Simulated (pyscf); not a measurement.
Structures and frequencies: ωB97X-D3(BJ)/def2-SVP in PySCF.

Q: Estimate the classical barrier height and the reaction energy of AsH₃ + HO–AlH₂ → HO–AlH–AsH₂ + hydrogen (H₂) at ωB97M-D3(BJ)/def2-TZVP. The step runs on the singlet surface, breaks As–H, As–H, Al–H and forms Al–As, As–H, H–H; take the separated reactants as zero.

A: ΔE‡ = 34.5 kcal/mol, ΔE = -8.3 kcal/mol. Zero-point energy shifts the barrier by +0.1 kcal/mol. It is a multi-bond step, with an imaginary mode of 491i cm⁻¹. On the reactant side the descent ends in an adduct with a Al–As contact, 13.8 kcal/mol under the separated species and 45.1 kcal/mol under the saddle at ωB97X-D3(BJ)/def2-TZVP. What is counted as formed (Al–As) is already present as a longer contact in the reactant adduct; forming that adduct is a step of its own. At ωB97X-D3(BJ)/def2-TZVP the barrier from the zero used here is 31.2 kcal/mol. The same reactants have a lower exit, to H₂Al–AsH₂ + H₂O (highest point, the separated products, at +21.2 kcal/mol at ωB97M-D3(BJ)/def2-TZVP, against +34.5 kcal/mol here). One saddle was located; it need not be the lowest between these sides. Elements up to Kr have no core potential and no relativistic terms here.
